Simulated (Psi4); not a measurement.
**DSD-PBEP86/6-31G(d) (density fitting for correlation, spherical functions) run of C5H6 (cyclopentadiene)**

Aim: the vertical singlet–triplet gap of C5H6 (cyclopentadiene) at DSD-PBEP86/6-31G* (density fitting for correlation, spherical functions), from 2 runs. The job is set up through a Python script.

The results are computed with Psi4 1.11.

1 further run of the same task is left out (set aside as unsound or not needed).

## Step 1: Starting point

C5H6 has 11 atoms, charge 0, and is taken as a singlet. As SMILES, `C1=CCC=C1`. The shape is that of a PBE0-D4/def2-TZVP optimisation.

Bond lengths: C1–C2 1.342 Å, C2–C3 1.493 Å, C3–C4 1.493 Å, C1–C5 1.460 Å, C4–C5 1.342 Å, C1–H6 1.082 Å, C2–H7 1.081 Å, C3–H8 1.098 Å, C3–H9 1.098 Å, C4–H10 1.081 Å, C5–H11 1.082 Å. Some angles: C1–C2–C3 109.1°, C2–C1–C5 109.2°, C2–C3–C4 103.4°, C3–C4–C5 109.1°, C1–C5–C4 109.2°, C1–C2–H7 126.8°, C3–C2–H7 124.1°, C2–C1–H6 126.1°, C5–C1–H6 124.7°, C2–C3–H8 112.0°.

## Step 2: A single-point energy at DSD-PBEP86/6-31G(d) (density fitting for correlation, spherical functions)

c5h6.py reads:

```python
import psi4

psi4.set_memory('1600 MB')
psi4.set_num_threads(1)
psi4.core.set_output_file('output.dat', False)

molecule = psi4.geometry("""
0 1
C
C 1 1.342102
C 2 1.492525 1 109.07133
C 3 1.492526 2 103.42467 1 0.03115
C 4 1.342102 3 109.07015 2 -0.01613
H 1 1.082399 2 126.12314 3 179.96543
H 2 1.08126 1 126.81231 6 -0.01179
H 3 1.097976 2 111.96016 7 59.28818
H 3 1.098072 8 105.79836 2 122.18419
H 4 1.081241 5 126.81204 1 179.97972
H 5 1.082452 4 126.12143 10 0.0085
symmetry c1
""")

psi4.set_options({
    'puream': True,
    'e_convergence': 1e-09,
    'd_convergence': 1e-08,
    'scf_type': 'pk',
    'dft_radial_points': 99,
    'dft_spherical_points': 590,
    'num_frozen_docc': 5,
})

e = psi4.energy('dsd-pbep86/6-31G*')
print(f'dsd-pbep86/6-31G* energy: {e:.10f} Eh')
for k, v in sorted(psi4.core.scalar_variables().items()):
    print(f'{k:45s} {v:18.10f}')
```

On the command line:

```sh
$ python c5h6.py
```

output.dat (excerpt; [...] marks lines left out):

```text
[...]
  Running in c1 symmetry.
[...]
  Nuclear repulsion =  157.413910883216829
[...]
  Multiplicity = 1
[...]
  Nalpha       = 18
  Nbeta        = 18
[...]
    Number of basis functions: 82
[...]
   @RKS iter   1:  -193.17941598112012   -3.50161e-01   5.54261e-03 DIIS/ADIIS
[...]
   @RKS iter  12:  -193.30756704294535    1.13687e-13   3.79116e-10 DIIS
[...]
    Orbital Energies [Eh]
    ---------------------
    Doubly Occupied:
       1A    -10.854561     2A    -10.851444     3A    -10.850972
       4A    -10.849605     5A    -10.849512     6A     -1.052633
       7A     -0.874165     8A     -0.869523     9A     -0.683448
      10A     -0.658225    11A     -0.633508    12A     -0.539254
      13A     -0.501637    14A     -0.472469    15A     -0.455284
      16A     -0.452304    17A     -0.373466    18A     -0.275953
[...]
  @RKS Final Energy:  -193.30756704294535
   => Energetics <=
    Nuclear Repulsion Energy =            157.4139108832168290
    One-Electron Energy =                -571.2464177238816774
    Two-Electron Energy =                 228.9070740015534682
    DFT Exchange-Correlation Energy =      -8.3821342038339619
    Empirical Dispersion Energy =           0.0000000000000000
    VV10 Nonlocal Energy =                  0.0000000000000000
    Total Energy =                       -193.3075670429453510
[...]
 Multipole Moments:
 ------------------------------------------------------------------------------------
     Multipole            Electronic (a.u.)      Nuclear  (a.u.)        Total (a.u.)
 ------------------------------------------------------------------------------------
 L = 1.  Multiply by 2.5417464519 to convert [e a0] to [Debye]
 Dipole X            :          0.0003267           -0.0006390           -0.0003122
 Dipole Y            :          0.3548203           -0.4048860           -0.0500658
 Dipole Z            :         -1.0179554            1.1616506            0.1436952
 Magnitude           :                                                    0.1521676
[...]
```

On the terminal:

```text
dsd-pbep86/6-31G* energy: -193.6408871491 Eh
CURRENT ENERGY                                   -193.6408871491
CURRENT REFERENCE ENERGY                         -193.3075670429
DD SOLVATION ENERGY                                 0.0000000000
DFT FUNCTIONAL TOTAL ENERGY                      -193.3075670429
DFT TOTAL ENERGY                                 -193.6408871491
DFT VV10 ENERGY                                     0.0000000000
DFT XC ENERGY                                      -8.3821342038
DOUBLE-HYBRID CORRECTION ENERGY                    -0.3333201061
DSD-PBEP86 DOUBLE-HYBRID CORRECTION ENERGY         -0.3333201061
DSD-PBEP86 TOTAL ENERGY                          -193.6408871491
GRID ELECTRONS ALPHA                               17.9999999127
GRID ELECTRONS BETA                                17.9999999127
GRID ELECTRONS TOTAL                               35.9999998254
NUCLEAR REPULSION ENERGY                          157.4139108832
ONE-ELECTRON ENERGY                              -571.2464177239
PCM POLARIZATION ENERGY                             0.0000000000
PE ENERGY                                           0.0000000000
SCF ITERATION ENERGY                             -193.3075670429
SCF ITERATIONS                                     12.0000000000
SCF TOTAL ENERGY                                 -193.3075670429
TWO-ELECTRON ENERGY                               228.9070740016
XC GRID RADIAL POINTS                              99.0000000000
XC GRID SPHERICAL POINTS                          590.0000000000
XC GRID TOTAL POINTS                           597325.0000000000
```

Run time: 16 s. Hardware: 1 thread of Intel Xeon 6975P-C (Granite Rapids), shared host; peak memory 0.99 GiB.

## Step 3: The triplet

calc.py reads:

```python
import psi4

psi4.set_memory('1600 MB')
psi4.set_num_threads(1)
psi4.set_output_file('output.dat', False)

m = psi4.geometry("""
0 3
C
C 1 1.342102
C 2 1.492525 1 109.07133
C 3 1.492526 2 103.42467 1 0.03115
C 4 1.342102 3 109.07015 2 -0.01613
H 1 1.082399 2 126.12314 3 179.96543
H 2 1.08126 1 126.81231 6 -0.01179
H 3 1.097976 2 111.96016 7 59.28818
H 3 1.098072 8 105.79836 2 122.18419
H 4 1.081241 5 126.81204 1 179.97972
H 5 1.082452 4 126.12143 10 0.0085
symmetry c1
no_reorient
no_com
""")

psi4.set_options({
    'basis': '6-31G*',
    'reference': 'uks',
    'puream': True,
    'e_convergence': 1e-09,
    'd_convergence': 1e-08,
    'scf_type': 'pk',
    'dft_radial_points': 99,
    'dft_spherical_points': 590,
    'num_frozen_docc': 5,
    'maxiter': 200,
})

e = psi4.energy('DSD-PBEP86')
print('E =', round(e, 9))
```

On the command line:

```sh
$ python calc.py
```

output.dat (excerpt; [...] marks lines left out):

```text
[...]
  Running in c1 symmetry.
[...]
  Nuclear repulsion =  157.413910883216829
[...]
  Multiplicity = 3
[...]
  Nalpha       = 19
  Nbeta        = 17
[...]
    Number of basis functions: 82
[...]
   @UKS iter   1:  -193.07920944004061   -2.49954e-01   5.22711e-03 DIIS/ADIIS
[...]
   @UKS iter  14:  -193.19944503622398   -4.94538e-12   6.83302e-09 DIIS
[...]
   @S^2 Observed:                2.014914430E+00
[...]
    Orbital Energies [Eh]
    ---------------------
    Alpha Occupied:
       1A    -10.860378     2A    -10.859690     3A    -10.854244
       4A    -10.854204     5A    -10.848422     6A     -1.075533
       7A     -0.910087     8A     -0.873030     9A     -0.699481
      10A     -0.671411    11A     -0.641776    12A     -0.560421
      13A     -0.513639    14A     -0.482059    15A     -0.457669
      16A     -0.457323    17A     -0.418208    18A     -0.361162
      19A     -0.159931
    Alpha Virtual:
      20A      0.143916    21A      0.201840    22A      0.239612
      23A      0.256267    24A      0.264268    25A      0.266343
[...]
  @UKS Final Energy:  -193.19944503622398
   => Energetics <=
    Nuclear Repulsion Energy =            157.4139108832168290
    One-Electron Energy =                -570.9977620865518020
    Two-Electron Energy =                 228.7797859196180355
    DFT Exchange-Correlation Energy =      -8.3953797525070311
    Empirical Dispersion Energy =           0.0000000000000000
    VV10 Nonlocal Energy =                  0.0000000000000000
    Total Energy =                       -193.1994450362239775
[...]
 Multipole Moments:
 ------------------------------------------------------------------------------------
     Multipole            Electronic (a.u.)      Nuclear  (a.u.)        Total (a.u.)
 ------------------------------------------------------------------------------------
 L = 1.  Multiply by 2.5417464519 to convert [e a0] to [Debye]
 Dipole X            :          0.0003672           -0.0006390           -0.0002718
 Dipole Y            :          0.4042713           -0.4048860           -0.0006147
 Dipole Z            :         -1.1598809            1.1616506            0.0017697
 Magnitude           :                                                    0.0018930
[...]
```

On the terminal:

```text
E = -193.516573118
```

It took 23 s on 1 thread of Intel Xeon 6975P-C (Granite Rapids), shared host; peak memory 0.99 GiB.

## Step 4: Summary of results

Level: DSD-PBEP86/6-31G* (density fitting for correlation, spherical functions), 5 core orbitals frozen.

| quantity | value |
| --- | --- |
| singlet: total energy | -193.64089 Eh |
| singlet: HOMO energy (SCF part's orbitals) | -7.51 eV |
| singlet: LUMO energy (SCF part's orbitals) | 2.23 eV |
| singlet: HOMO–LUMO gap (SCF part's orbitals) | 9.74 eV |
| triplet: total energy | -193.51657 Eh |
| triplet: HOMO energy (SCF part's orbitals) (highest over α and β) | -4.35 eV |
| triplet: LUMO energy (SCF part's orbitals) (lowest over α and β) | -0.60 eV |
| triplet: ⟨S²⟩ | 2.015 |
| vertical energy of the triplet above the singlet | 3.383 eV |

At this shape the triplet lies 3.38 eV (78 kcal/mol) above the singlet.
